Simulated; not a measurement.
## A rate constant, worked out

An elementary step of SiH₄SO, singlet (SiH₄SO ([OH][SiH2][SH]) → SiH₂O ([O][SiH2]) + H₂S (still joined by a long Si–S bond); Si–S, O–H broken or loosened, S–H formed or tightened). The start structure is the reactant molecule, and the electronic barrier above it is 2.356 eV by CCSD(T) at an estimated basis limit (MP2 extrapolated from triple and quadruple zeta, plus CCSD(T) − MP2 in triple zeta). Computed with an electronic-structure code (basis: def2-TZVPP and def2-QZVPP); correlated methods freeze the cores. Extrapolation: Hartree–Fock as exp(−7.88 √X), correlation as X^−2.97. Harmonic wavenumbers at PBE0-D4/def2-TZVP, in cm⁻¹:

Start: 194, 249, 315, 507, 523, 712, 793, 840, 912, 918, 953, 2230, 2266, 2707, 3913.

Saddle: 523i, 240, 279, 423, 445, 606, 691, 802, 988, 1147, 1168, 1964, 2200, 2209, 2714.

**Question.** Work out the transition-state-theory rate constant at 800 K from these numbers alone (harmonic vibrations; rotation, path degeneracy and anharmonicity left out), and the Wigner tunnelling factor. Use 1 cm⁻¹ = 1.2398 × 10⁻⁴ eV and k_B = 8.617 × 10⁻⁵ eV/K.

**Answer.** Zero-point energies, half the sums: start 18032/2 cm⁻¹ = 1.1178 eV; saddle, real modes only, 15876/2 cm⁻¹ = 0.9842 eV.
Barrier with zero-point energy: 2.356 + 0.9842 − 1.1178 = 2.2224 eV.
k_BT = 0.06894 eV, so the barrier is 32.24 k_BT.
Vibrational partition functions from the zero-point level, ln q = −Σ ln(1 − exp(−hν/k_BT)): start 5.609, saddle 4.752.
k = (k_BT/h) exp(ln q‡ − ln q) exp(−E0/k_BT), with log₁₀(k_BT/h in s⁻¹) = 13.22: log₁₀ k = 13.22 + (-0.857 − 32.24)/2.3026 = -1.15, so k ≈ 7 × 10^(-2) s⁻¹.
Wigner factor: 1 + (hν‡/k_BT)²/24 = 1 + (0.94)²/24 = 1.04. A change of 1 kcal/mol (0.043 eV) in the barrier would change k by a factor of 1.9 at this temperature.

No T1 diagnostic of these runs exceeds 0.017.

Labels in which every atom is bracketed show which atoms are joined, not bond orders.

For scale, one of the runs: CCSD(T)/def2-TZVPP, 171 basis functions, launched by `dft run in.yaml --threads 2 --pin off --events-out ev --progress --plain --max-ram 4352MiB`. Hardware: 2 CPU threads of an Arm Neoverse V1, shared host. Wall time 33 s; peak host memory 1.4 GiB.
